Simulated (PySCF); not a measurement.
Gas-phase reaction: 2 AlH₃ + C₄H₈ (1-butene) → 2 AlH(CH₃)₂

Computed with PySCF and rigid-rotor harmonic-oscillator thermochemistry at 1 bar. S°(298 K) at PBE0/def2-TZVP differs from the NASA 1993 table for C₄H₈ (1-butene) (-15 J/mol/K); whether the harmonic model or the table's entry is off was not settled. † marks an energy on the PBE0/def2-TZVP geometry and frequencies. CCSD(T) freezes the core. All species are closed-shell singlets. B3LYP is the form with VWN-RPA correlation. Methyl groups turn as free rotors in AlH(CH₃)₂. AlH₃, AlH(CH₃)₂: computed as isolated molecules; such fragments, hydroxides, amides, oligomers or adducts are transient or little studied in the gas. CCSD(T) isn't extrapolated to the basis-set limit. The harmonic model lacks anharmonicity and excited electronic states, which grow with temperature; levels with a mode under 35 cm⁻¹ are left out. Internal rotation in C₄H₈ (1-butene) is treated as a harmonic vibration of one conformer, which makes the entropy rough.

ΔH° and ΔS° at 298 K: B3LYP/def2-TZVP† -240 kJ, -86 J/K; BLYP/def2-TZVP† -232 kJ, -86 J/K; CCSD(T)/def2-SVP† -209 kJ, -86 J/K.

Problem. With the heat capacities included, give log10 K (1 bar) at 600, 1000, 1800, 2000, 2500 K from B3LYP/def2-TZVP†, BLYP/def2-TZVP†, CCSD(T)/def2-SVP†.

Solution. 
```json
[
 {"T (K)": "600", "B3LYP/def2-TZVP†": "16.5", "BLYP/def2-TZVP†": "15.8", "CCSD(T)/def2-SVP†": "13.8"},
 {"T (K)": "1000", "B3LYP/def2-TZVP†": "8.2", "BLYP/def2-TZVP†": "7.8", "CCSD(T)/def2-SVP†": "6.5"},
 {"T (K)": "1800", "B3LYP/def2-TZVP†": "2.5", "BLYP/def2-TZVP†": "2.3", "CCSD(T)/def2-SVP†": "1.6"},
 {"T (K)": "2000", "B3LYP/def2-TZVP†": "1.8", "BLYP/def2-TZVP†": "1.6", "CCSD(T)/def2-SVP†": "1.0"},
 {"T (K)": "2500", "B3LYP/def2-TZVP†": "0.5", "BLYP/def2-TZVP†": "0.3", "CCSD(T)/def2-SVP†": "-0.1"}
]
```
